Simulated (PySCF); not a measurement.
# PH3: NMR shifts at several levels of theory

Aim: compute the NMR shifts of PH3 (`P`) at several levels, and see how far they spread and what each costs.

Programs: PySCF 2.14.0, with density-fitted response routines of our own. Each step states its level of theory. These are calculated values for one molecule in the gas phase, unless marked as measured. Atoms are numbered from 0 throughout.

## (1) The molecule as given

4 atoms, charge 0, multiplicity 1; geometry from: GFN2-xTB.

Bonds of the start (Å): P0–H1 1.39, P0–H2 1.39, P0–H3 1.39.

## (2) Shielding tensors: PW91/pcSseg-1

What the job is given:

```
{"job": {"kind": "nmr", "xc": "PW91", "basis": "pcSseg-1", "pop": false}, "charge": 0, "multiplicity": 1}
P     -0.001477     0.003466     0.570380
H     -0.558658     1.008622    -0.205648
H      1.158342    -0.016325    -0.189555
H     -0.587973    -0.990990    -0.198030
```

Level: GIAO PW91/pcSseg-1 NMR shielding, non-relativistic, gas phase.

The run is started by

```bash
OMP_NUM_THREADS=1 python probes_run.py task.json out
```

The driver reads the jobs from task.json and runs them one after another.

Log:

```text
coarse grid: 3488 points
cycle   1  E = -343.0950315589  dE = -1.134e-01  |g| = 1.168e-01  |ddm| = 1.542e+00
cycle   2  E = -343.0960944399  dE = -1.063e-03  |g| = 1.147e-01  |ddm| = 4.893e-01
cycle   3  E = -343.1005664630  dE = -4.472e-03  |g| = 2.117e-02  |ddm| = 2.338e-01
cycle   4  E = -343.1006267607  dE = -6.030e-05  |g| = 2.545e-03  |ddm| = 1.722e-02
cycle   5  E = -343.1006290054  dE = -2.245e-06  |g| = 7.078e-04  |ddm| = 4.213e-03
final grid: 28048 points
cycle   6  E = -343.1075445415  dE = -5.008e-06  |g| = 9.767e-04  |ddm| = 9.163e-03
cycle   7  E = -343.1075446524  dE = -1.109e-07  |g| = 7.082e-04  |ddm| = 2.314e-03
cycle   8  E = -343.1075447705  dE = -1.181e-07  |g| = 4.974e-05  |ddm| = 9.771e-04
cycle   9  E = -343.1075447712  dE = -6.850e-10  |g| = 2.975e-05  |ddm| = 1.293e-04
converged SCF energy = -343.1075447712

GIAO shielding tensors (ppm)
atom      isotropic    diamagn.    paramagn.     s11        s22        s33       span
  0 P      598.008     966.431    -368.424    548.035    622.974    623.014     74.980
  1 H       30.290      29.997       0.293     25.909     26.868     38.093     12.184
  2 H       30.290      29.995       0.295     25.908     26.868     38.093     12.185
  3 H       30.287      29.994       0.293     25.906     26.866     38.090     12.184
```

It took 0.8 s on 1 thread, shared host.

Shifts follow as δ = σ(reference) − σ, with reference shieldings (ppm) from runs at the same level and on the same kind of geometry: 1H TMS 31.65, 31P PH3 598.0. The references are single molecules in the gas phase, so shifts against H2O, NH3, PH3, H3PO4 or CFCl3 are not on the usual liquid scales and can be off by tens of ppm. This molecule is itself the reference for 31P, where its shift is zero by definition. Atoms listed in one row are averaged.

```tsv
atoms	environment	σ (ppm)	δ (ppm)
H1, H2, H3	hydrogen on a phosphorus	30.29	1.36
P0	phosphorus bonded to 3 H	598.0	0.0
```

## (3) Shielding tensors: HF/STO-3G

What the job is given:

```
{"job": {"kind": "nmr", "xc": "HF", "basis": "STO-3G", "pop": false}, "charge": 0, "multiplicity": 1}
P     -0.001477     0.003466     0.570380
H     -0.558658     1.008622    -0.205648
H      1.158342    -0.016325    -0.189555
H     -0.587973    -0.990990    -0.198030
```

With the program's defaults for keys left out, this is: GIAO HF/STO-3G NMR shielding, non-relativistic, gas phase.

Log:

```text
final grid: 28048 points
cycle   1  E = -338.6297454242  dE = -4.272e-01  |g| = 1.154e-01  |ddm| = 1.957e+00
cycle   2  E = -338.6361478935  dE = -6.402e-03  |g| = 1.785e-02  |ddm| = 2.228e-01
cycle   3  E = -338.6363106808  dE = -1.628e-04  |g| = 5.162e-03  |ddm| = 4.482e-02
cycle   4  E = -338.6363311983  dE = -2.052e-05  |g| = 4.078e-04  |ddm| = 2.135e-02
cycle   5  E = -338.6363313097  dE = -1.113e-07  |g| = 2.106e-05  |ddm| = 1.723e-03
cycle   6  E = -338.6363313099  dE = -1.953e-10  |g| = 1.627e-07  |ddm| = 5.200e-05
converged SCF energy = -338.6363313099

GIAO shielding tensors (ppm)
atom      isotropic    diamagn.    paramagn.     s11        s22        s33       span
  0 P      776.827     952.923    -176.095    769.378    780.535    780.569     11.190
  1 H       33.687      33.338       0.349     28.987     30.489     41.586     12.599
  2 H       33.687      33.336       0.351     28.986     30.489     41.585     12.599
  3 H       33.685      33.337       0.348     28.985     30.487     41.583     12.598
```

Run time: 0.1 s. Hardware: 1 thread, shared host.

This run: δ P0 0.0, H1 -0.13 ppm (means over like atoms).

## (4) Shielding tensors: LDA/STO-3G

What the job is given:

```
{"job": {"kind": "nmr", "xc": "LDA", "basis": "STO-3G", "pop": false}, "charge": 0, "multiplicity": 1}
P     -0.001477     0.003466     0.570380
H     -0.558658     1.008622    -0.205648
H      1.158342    -0.016325    -0.189555
H     -0.587973    -0.990990    -0.198030
```

With the program's defaults for keys left out, this is: GIAO LDA/STO-3G NMR shielding, non-relativistic, gas phase.

Log:

```text
coarse grid: 3488 points
cycle   1  E = -337.9553479701  dE = -2.695e-01  |g| = 8.917e-02  |ddm| = 1.966e+00
cycle   2  E = -337.9560362966  dE = -6.883e-04  |g| = 8.985e-02  |ddm| = 3.720e-01
cycle   3  E = -337.9594858701  dE = -3.450e-03  |g| = 3.276e-03  |ddm| = 1.647e-01
cycle   4  E = -337.9594893087  dE = -3.439e-06  |g| = 4.050e-05  |ddm| = 5.360e-03
final grid: 28048 points
cycle   5  E = -337.9256927431  dE = -1.131e-07  |g| = 2.814e-04  |ddm| = 1.172e-03
cycle   6  E = -337.9256927413  dE =  1.845e-09  |g| = 2.838e-04  |ddm| = 9.860e-04
cycle   7  E = -337.9256927747  dE = -3.342e-08  |g| = 8.462e-06  |ddm| = 5.079e-04
cycle   8  E = -337.9256927748  dE = -3.394e-11  |g| = 1.854e-06  |ddm| = 2.127e-05
converged SCF energy = -337.9256927748

GIAO shielding tensors (ppm)
atom      isotropic    diamagn.    paramagn.     s11        s22        s33       span
  0 P      727.262     954.930    -227.668    721.845    729.949    729.992      8.147
  1 H       32.439      31.969       0.470     27.705     29.097     40.515     12.810
  2 H       32.439      31.967       0.472     27.705     29.096     40.515     12.810
  3 H       32.437      31.967       0.470     27.703     29.095     40.512     12.809
```

It took 0.1 s on 1 thread, shared host.

This run: δ P0 0.0, H1 0.24 ppm (means over like atoms).

## (5) Nuclear shieldings: PBE/STO-3G

What the job is given:

```
{"job": {"kind": "nmr", "xc": "PBE", "basis": "STO-3G", "pop": false}, "charge": 0, "multiplicity": 1}
P     -0.001477     0.003466     0.570380
H     -0.558658     1.008622    -0.205648
H      1.158342    -0.016325    -0.189555
H     -0.587973    -0.990990    -0.198030
```

Level: GIAO PBE/STO-3G NMR shielding, non-relativistic, gas phase.

Log:

```text
coarse grid: 3488 points
cycle   1  E = -339.0935860048  dE = -2.747e-01  |g| = 6.229e-02  |ddm| = 1.977e+00
cycle   2  E = -339.0944198499  dE = -8.338e-04  |g| = 5.422e-02  |ddm| = 2.607e-01
cycle   3  E = -339.0956989493  dE = -1.279e-03  |g| = 6.038e-03  |ddm| = 1.091e-01
cycle   4  E = -339.0957118375  dE = -1.289e-05  |g| = 3.518e-05  |ddm| = 9.242e-03
cycle   5  E = -339.0957118382  dE = -6.914e-10  |g| = 2.504e-06  |ddm| = 8.661e-05
final grid: 28048 points
cycle   6  E = -339.0813277012  dE = -7.138e-07  |g| = 1.994e-03  |ddm| = 7.017e-03
cycle   7  E = -339.0813276084  dE =  9.272e-08  |g| = 2.053e-03  |ddm| = 7.120e-03
cycle   8  E = -339.0813293770  dE = -1.769e-06  |g| = 6.905e-06  |ddm| = 3.637e-03
cycle   9  E = -339.0813293770  dE = -1.830e-11  |g| = 3.030e-06  |ddm| = 2.235e-05
converged SCF energy = -339.0813293770

GIAO shielding tensors (ppm)
atom      isotropic    diamagn.    paramagn.     s11        s22        s33       span
  0 P      717.816     954.170    -236.353    715.772    718.818    718.859      3.088
  1 H       32.798      32.361       0.438     28.181     29.624     40.590     12.410
  2 H       32.798      32.359       0.439     28.181     29.624     40.590     12.409
  3 H       32.796      32.359       0.438     28.179     29.622     40.588     12.408
```

Run time: 0.2 s. Hardware: 1 thread, shared host.

This run: δ P0 0.0, H1 0.15 ppm (means over like atoms).

## (6) NMR shieldings: BLYP/STO-3G

What the job is given:

```
{"job": {"kind": "nmr", "xc": "BLYP", "basis": "STO-3G", "pop": false}, "charge": 0, "multiplicity": 1}
P     -0.001477     0.003466     0.570380
H     -0.558658     1.008622    -0.205648
H      1.158342    -0.016325    -0.189555
H     -0.587973    -0.990990    -0.198030
```

Level: GIAO BLYP/STO-3G NMR shielding, non-relativistic, gas phase.

Log:

```text
coarse grid: 3488 points
cycle   1  E = -339.2356545024  dE = -2.741e-01  |g| = 5.237e-02  |ddm| = 1.987e+00
cycle   2  E = -339.2365091315  dE = -8.546e-04  |g| = 3.688e-02  |ddm| = 2.088e-01
cycle   3  E = -339.2370928663  dE = -5.837e-04  |g| = 9.216e-03  |ddm| = 8.545e-02
cycle   4  E = -339.2371255441  dE = -3.268e-05  |g| = 2.960e-05  |ddm| = 1.505e-02
cycle   5  E = -339.2371255446  dE = -4.546e-10  |g| = 1.678e-06  |ddm| = 6.580e-05
final grid: 28048 points
cycle   6  E = -339.2180833615  dE = -8.766e-08  |g| = 4.159e-04  |ddm| = 1.603e-03
cycle   7  E = -339.2180833602  dE =  1.257e-09  |g| = 4.049e-04  |ddm| = 1.434e-03
cycle   8  E = -339.2180834292  dE = -6.902e-08  |g| = 1.143e-05  |ddm| = 7.426e-04
cycle   9  E = -339.2180834293  dE = -5.986e-11  |g| = 2.848e-06  |ddm| = 2.846e-05
converged SCF energy = -339.2180834293

GIAO shielding tensors (ppm)
atom      isotropic    diamagn.    paramagn.     s11        s22        s33       span
  0 P      709.953     953.638    -243.685    709.515    709.555    710.788      1.274
  1 H       33.040      32.625       0.416     28.497     29.981     40.642     12.145
  2 H       33.040      32.623       0.417     28.497     29.981     40.642     12.145
  3 H       33.038      32.623       0.415     28.496     29.979     40.640     12.144
```

Wall time 0.2 s (1 thread, shared host).

Key values: δ P0 0.0, H1 0.06 ppm (means over like atoms).

## (7) NMR shieldings: BP86/STO-3G

What the job is given:

```
{"job": {"kind": "nmr", "xc": "BP86", "basis": "STO-3G", "pop": false}, "charge": 0, "multiplicity": 1}
P     -0.001477     0.003466     0.570380
H     -0.558658     1.008622    -0.205648
H      1.158342    -0.016325    -0.189555
H     -0.587973    -0.990990    -0.198030
```

Method: GIAO BP86/STO-3G NMR shielding, non-relativistic, gas phase.

Log:

```text
coarse grid: 3488 points
cycle   1  E = -339.2971608730  dE = -2.756e-01  |g| = 6.174e-02  |ddm| = 1.977e+00
cycle   2  E = -339.2979750338  dE = -8.142e-04  |g| = 5.353e-02  |ddm| = 2.574e-01
cycle   3  E = -339.2992259596  dE = -1.251e-03  |g| = 5.937e-03  |ddm| = 1.082e-01
cycle   4  E = -339.2992383791  dE = -1.242e-05  |g| = 3.382e-05  |ddm| = 9.085e-03
cycle   5  E = -339.2992383797  dE = -6.037e-10  |g| = 2.269e-06  |ddm| = 7.640e-05
final grid: 28048 points
cycle   6  E = -339.2846274634  dE = -3.495e-07  |g| = 3.449e-04  |ddm| = 2.867e-03
cycle   7  E = -339.2846274493  dE =  1.407e-08  |g| = 3.468e-04  |ddm| = 1.195e-03
cycle   8  E = -339.2846274999  dE = -5.060e-08  |g| = 6.694e-06  |ddm| = 6.225e-04
cycle   9  E = -339.2846275152  dE = -1.526e-08  |g| = 2.779e-06  |ddm| = 2.181e-05
cycle  10  E = -339.2846275152  dE = -4.661e-12  |g| = 1.271e-07  |ddm| = 7.562e-06
converged SCF energy = -339.2846275152

GIAO shielding tensors (ppm)
atom      isotropic    diamagn.    paramagn.     s11        s22        s33       span
  0 P      716.297     954.058    -237.761    714.791    717.030    717.072      2.281
  1 H       32.850      32.416       0.433     28.249     29.700     40.600     12.351
  2 H       32.850      32.415       0.435     28.249     29.700     40.600     12.351
  3 H       32.848      32.415       0.433     28.247     29.698     40.597     12.350
```

It took 0.2 s on 1 thread, shared host.

Key values: δ P0 0.0, H1 0.14 ppm (means over like atoms).

(Continued in part 2 of 2.)
